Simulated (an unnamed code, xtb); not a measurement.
**Isomers of C3H8S in order of energy**

3 gas-phase structures of C3H8S, found in a search over its isomers (lower ones may exist). Each was relaxed with GFN2-xTB; where two conformers were screened, the lower at r2SCAN-D4/def2-SVP is listed:

A. `CCCS`, a singlet
B. `CCSC`, a singlet
C. `CC(C)S`, a singlet

Task: Make a reasoned guess at their ranking by r2SCAN-D4/def2-SVP single-point energy.

Result: Calculated order at r2SCAN-D4/def2-SVP: C (0.000), A (0.077), B (0.191) eV.

Energies above the lowest of each column, in eV; the last columns are at PBE0-D3(BJ)/def2-SVP geometries:

```
structure  GFN2-xTB  HF/STO-3G  r2SCAN-D4/def2-SVP  PBE0-D3(BJ)/def2-SVP  CCSD(T)/def2-SVP + ΔMP2/def2-TZVPP
        C     0.000      0.135               0.000                 0.000                               0.000
        A     0.110      0.166               0.077                 0.063                               0.079
        B     0.255      0.000               0.191                 0.183                               0.151
```

CCSD(T)/def2-SVP + ΔMP2/def2-TZVPP puts C lowest; HF/STO-3G picks B. Flexible structures stand in one conformer each, not always the lowest. ΔMP2 is the change of the MP2 energy from the smaller to the larger basis.

Programs: unnamed code, xtb 6.7.1.

Wall time of the runs with 12 atoms in the input: unnamed code (18 runs), 0.1 to 96 s each. They ran on 2 threads of Arm Neoverse V2. The hosts were shared, and the unnamed code was a development build.
